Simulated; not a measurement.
Nudged elastic band run: BH4NO

input.yaml

```yaml
crystal:
  periodic: [false, false, false]
  atoms:
    - { symbol: B, position_ang: [0.089155, -0.24337, 0.098105] }
    - { symbol: H, position_ang: [0.018293, -0.610921, 1.251918] }
    - { symbol: O, position_ang: [1.293691, -0.079256, -0.525439] }
    - { symbol: H, position_ang: [2.040466, -0.283611, 0.043284] }
    - { symbol: "N", position_ang: [-1.086067, 0.019311, -0.612943] }
    - { symbol: H, position_ang: [-2.006416, -0.082158, -0.210743] }
    - { symbol: H, position_ang: [-1.076622, 0.328104, -1.57738] }
basis:
  gaussian: { orbitals: def2-SVP }
hamiltonian:
  xc: cam_b3lyp
  dispersion: d4
neb:
  order_check: false
  images: 9
  f_tol: 0.05
  max_iterations: 60
  final_atoms:
    - { symbol: B, position_ang: [-1.60758087, -1.52704698, -0.51034957] }
    - { symbol: H, position_ang: [1.37672343, 0.02284402, 1.11881863] }
    - { symbol: O, position_ang: [1.33189612, 0.35749933, 0.21254459] }
    - { symbol: H, position_ang: [1.89374388, -0.24292467, -0.2961162] }
    - { symbol: "N", position_ang: [-1.33077135, -0.20210492, -0.65611628] }
    - { symbol: H, position_ang: [-1.99123609, 0.48144455, -1.0184811] }
    - { symbol: H, position_ang: [-0.40027512, 0.15838768, -0.38349807] }
  initial_path:
    images:
      - { positions_ang: [[0.089155, -0.24337, 0.098105], [0.018293, -0.610921, 1.251918], [1.293691, -0.079256, -0.525439], [2.040466, -0.283611, 0.043284], [-1.086067, 0.019311, -0.612943], [-2.006416, -0.082158, -0.210743], [-1.076622, 0.328104, -1.57738]] }
      - { positions_ang: [[0.07234842, -0.19416915, 0.07764773], [0.15878257, -0.48607201, 1.23902543], [1.35673241, -0.07174573, -0.39440254], [2.0082614, -0.42808409, 0.03447373], [-1.13694992, 0.01988013, -0.64499105], [-2.01172525, -0.21990252, -0.29855671], [-1.17494963, 0.42819237, -1.54639458]] }
      - { positions_ang: [[0.05554184, -0.1449683, 0.05719045], [0.29927214, -0.36122301, 1.22613285], [1.41977382, -0.06423547, -0.26336608], [1.97605681, -0.57255717, 0.02566347], [-1.18783283, 0.02044925, -0.67703911], [-2.01703451, -0.35764704, -0.38637041], [-1.27327726, 0.52828074, -1.51540917]] }
      - { positions_ang: [[0.03873525, -0.09576745, 0.03673318], [0.43976171, -0.23637402, 1.21324028], [1.48281523, -0.0567252, -0.13232962], [1.94385221, -0.71703026, 0.0168532], [-1.23871575, 0.02101838, -0.70908716], [-2.02234376, -0.49539156, -0.47418412], [-1.3716049, 0.62836911, -1.48442375]] }
      - { positions_ang: [[0.02192867, -0.0465666, 0.01627591], [0.58025127, -0.11152502, 1.20034771], [1.54585664, -0.04921494, -0.00129316], [1.91164762, -0.86150334, 0.00804293], [-1.28959866, 0.0215875, -0.74113522], [-2.02765301, -0.63313608, -0.56199783], [-1.46993253, 0.72845748, -1.45343833]] }
      - { positions_ang: [[0.00512209, 0.00263425, -0.00418137], [0.72074084, 0.01332397, 1.18745513], [1.60889805, -0.04170467, 0.1297433], [1.87944302, -1.00597643, -0.00076734], [-1.34048158, 0.02215663, -0.77318327], [-2.03296226, -0.7708806, -0.64981154], [-1.56826016, 0.82854585, -1.42245292]] }
      - { positions_ang: [[-0.3174185, -0.303302, -0.10541501], [0.85193736, 0.01522798, 1.17372783], [1.55349766, 0.03813613, 0.14630356], [1.8823032, -0.85336608, -0.05983711], [-1.33853953, -0.02269568, -0.74976988], [-2.02461703, -0.52041557, -0.72354545], [-1.33466315, 0.69451422, -1.21466195]] }
      - { positions_ang: [[-0.63995909, -0.60923825, -0.20664865], [0.98313388, 0.01713199, 1.16000053], [1.49809728, 0.11797693, 0.16286382], [1.88516337, -0.70075573, -0.11890688], [-1.33659749, -0.06754799, -0.72635648], [-2.01627179, -0.26995054, -0.79727936], [-1.10106615, 0.56048258, -1.00687098]] }
      - { positions_ang: [[-0.96249969, -0.91517449, -0.30788229], [1.11433039, 0.019036, 1.14627323], [1.44269689, 0.19781773, 0.17942407], [1.88802354, -0.54814537, -0.17797666], [-1.33465544, -0.1124003, -0.70294308], [-2.00792656, -0.01948551, -0.87101327], [-0.86746914, 0.42645095, -0.79908001]] }
      - { positions_ang: [[-1.28504028, -1.22111074, -0.40911593], [1.24552691, 0.02094001, 1.13254593], [1.38729651, 0.27765853, 0.19598433], [1.89088371, -0.39553502, -0.23704643], [-1.33271339, -0.15725261, -0.67952968], [-1.99958132, 0.23097952, -0.94474719], [-0.63387213, 0.29241932, -0.59128904]] }
      - { positions_ang: [[-1.60758087, -1.52704698, -0.51034957], [1.37672343, 0.02284402, 1.11881863], [1.33189612, 0.35749933, 0.21254459], [1.89374388, -0.24292467, -0.2961162], [-1.33077135, -0.20210492, -0.65611628], [-1.99123609, 0.48144455, -1.0184811], [-0.40027512, 0.15838768, -0.38349807]] }
```

Launched with:

```bash
$ dft run input.yaml --threads 1 --pin off --max-ram 2048MiB --backend cpu --events-out ev --progress --plain --runs-dir out
```

Output, in part (warnings, iteration lines, the closing report on the highest movable image, with atoms numbered from 0):

```
NEB end point (image 0): max|allowed force component| = 3.184e-3 eV/Å (the criterion of neb.relax_end_points is 1.000e-2)
NEB end point (image 10): max|allowed force component| = 3.699e-2 eV/Å (the criterion of neb.relax_end_points is 1.000e-2)
NEB iter   1: max|band force component| = 4.931e1 eV/Å  barrier→ = 22.4050 eV  barrier← = 17.9596 eV  Δτ_max = 0.2000 Å  (265 SCF iters)
NEB iter   2: max|band force component| = 3.135e1 eV/Å  barrier→ = 14.8078 eV  barrier← = 10.3624 eV  Δτ_max = 0.1997 Å  (274 SCF iters)
NEB iter   3: max|band force component| = 1.007e1 eV/Å  barrier→ = 6.6466 eV  barrier← = 2.2011 eV  Δτ_max = 0.2000 Å  (258 SCF iters)
NEB iter   4: max|band force component| = 4.574e0 eV/Å  barrier→ = 5.1086 eV  barrier← = 0.6632 eV  Δτ_max = 0.1967 Å  (255 SCF iters)
NEB iter   5: max|band force component| = 1.744e0 eV/Å  barrier→ = 4.7186 eV  barrier← = 0.2731 eV  Δτ_max = 0.1990 Å  (263 SCF iters)
NEB iter   6: max|band force component| = 1.984e0 eV/Å  barrier→ = 4.6117 eV  barrier← = 0.1662 eV  Δτ_max = 0.2000 Å  (259 SCF iters)
NEB iter   7: max|band force component| = 2.405e0 eV/Å  barrier→ = 5.2622 eV  barrier← = 0.8167 eV  Δτ_max = 0.1011 Å  (262 SCF iters)
NEB iter   8: max|band force component| = 1.804e0 eV/Å  barrier→ = 5.0091 eV  barrier← = 0.5637 eV  Δτ_max = 0.0996 Å  (248 SCF iters)
NEB iter   9: max|band force component| = 2.870e0 eV/Å  barrier→ = 4.8307 eV  barrier← = 0.3852 eV  Δτ_max = 0.0499 Å  (253 SCF iters)
NEB iter  10: max|band force component| = 6.707e-1 eV/Å  barrier→ = 4.6741 eV  barrier← = 0.2286 eV  Δτ_max = 0.0987 Å  (245 SCF iters)
NEB iter  11: max|band force component| = 6.763e-1 eV/Å  barrier→ = 4.7878 eV  barrier← = 0.3423 eV  Δτ_max = 0.0660 Å  (248 SCF iters)
NEB iter  12: max|band force component| = 3.545e-1 eV/Å  barrier→ = 4.7965 eV  barrier← = 0.3510 eV  CI = image 4  Δτ_max = 0.0651 Å  (230 SCF iters)
NEB iter  13: max|band force component| = 1.971e-1 eV/Å  barrier→ = 4.7928 eV  barrier← = 0.3473 eV  CI = image 4  Δτ_max = 0.0985 Å  (234 SCF iters)
NEB iter  14: max|band force component| = 1.158e0 eV/Å  barrier→ = 4.7882 eV  barrier← = 0.3427 eV  CI = image 4  Δτ_max = 0.0509 Å  (237 SCF iters)
NEB iter  15: max|band force component| = 2.522e-1 eV/Å  barrier→ = 4.7857 eV  barrier← = 0.3403 eV  CI = image 4  Δτ_max = 0.1001 Å  (239 SCF iters)
NEB iter  16: max|band force component| = 4.397e-1 eV/Å  barrier→ = 4.7851 eV  barrier← = 0.3396 eV  CI = image 4  Δτ_max = 0.0498 Å  (239 SCF iters)
NEB iter  17: max|band force component| = 5.639e-1 eV/Å  barrier→ = 4.7848 eV  barrier← = 0.3393 eV  CI = image 4  Δτ_max = 0.0251 Å  (227 SCF iters)
NEB iter  18: max|band force component| = 9.774e-2 eV/Å  barrier→ = 4.7845 eV  barrier← = 0.3390 eV  CI = image 4  Δτ_max = 0.0263 Å  (231 SCF iters)
NEB iter  19: max|band force component| = 1.007e-1 eV/Å  barrier→ = 4.7844 eV  barrier← = 0.3389 eV  CI = image 4  Δτ_max = 0.0131 Å  (222 SCF iters)
NEB iter  20: max|band force component| = 1.823e-1 eV/Å  barrier→ = 4.7844 eV  barrier← = 0.3389 eV  CI = image 4  Δτ_max = 0.0066 Å  (219 SCF iters)
NEB iter  21: max|band force component| = 6.201e-2 eV/Å  barrier→ = 4.7843 eV  barrier← = 0.3389 eV  CI = image 4  Δτ_max = 0.0132 Å  (204 SCF iters)
NEB iter  22: max|band force component| = 4.048e-2 eV/Å  barrier→ = 4.7843 eV  barrier← = 0.3388 eV  CI = image 4  Δτ_max = 0.0000 Å  (434 SCF iters)
Total energy: -4271.25689309 eV, -156.9657956593 hartree
Atom 0 at    -0.382776    -0.350525     0.446450 Å, force    -0.003245     0.001369    -0.000117 eV/Å
Atom 1 at     0.932405    -0.196248     1.090190 Å, force    -0.001208    -0.001297     0.001039 eV/Å
Atom 2 at     1.193868     0.184917     0.084491 Å, force     0.001097    -0.000445    -0.000530 eV/Å
Atom 3 at     1.645130    -0.575987    -0.325484 Å, force    -0.000504     0.000701    -0.000564 eV/Å
Atom 4 at    -1.159871    -0.092751    -0.661643 Å, force     0.007193     0.002198    -0.003400 eV/Å
Atom 5 at    -2.150271    -0.303030    -0.677756 Å, force    -0.000691    -0.001506     0.002514 eV/Å
Atom 6 at    -0.805986     0.381722    -1.489446 Å, force    -0.002643    -0.001022     0.001058 eV/Å
Dipole moment:     0.091183    -0.016889    -0.642008 e Å
```

The forces met the threshold. Neighbouring images differ by up to 2.2 eV, so the band resolves the path poorly. A vibrational analysis at the climbing image gives one clearly imaginary mode, 1099i cm⁻¹: a first-order saddle point. The orbitals stay closed-shell, which can raise the energy where a bond breaks towards radicals; this wasn't checked here.

Final band (atoms are numbered from 1 in the order of the input):

| image | path coordinate (Å) | energy (kcal/mol) | B1–H2 (Å) | B1–O3 (Å) | H2–O3 (Å) |
| --- | --- | --- | --- | --- | --- |
| 0 | 0.00 | 0.0 | 1.21 | 1.37 | 2.25 |
| 1 | 0.48 | 4.3 | 1.21 | 1.37 | 2.22 |
| 2 | 0.96 | 21.1 | 1.21 | 1.39 | 2.01 |
| 3 | 1.44 | 71.7 | 1.24 | 1.48 | 1.58 |
| 4 | 1.92 | 110.3 | 1.47 | 1.70 | 1.11 |
| 5 | 2.38 | 105.1 | 1.94 | 2.10 | 0.98 |
| 6 | 2.85 | 103.4 | 2.24 | 2.48 | 0.97 |
| 7 | 3.31 | 103.2 | 2.60 | 2.67 | 0.97 |
| 8 | 3.77 | 103.0 | 2.92 | 2.97 | 0.97 |
| 9 | 4.24 | 102.7 | 3.30 | 3.28 | 0.97 |
| 10 | 4.70 | 102.5 | 3.74 | 3.57 | 0.97 |

Time of the run: 5.2 min on 1 thread of Arm Neoverse V1 (shared host), peak memory 0.12 GiB.
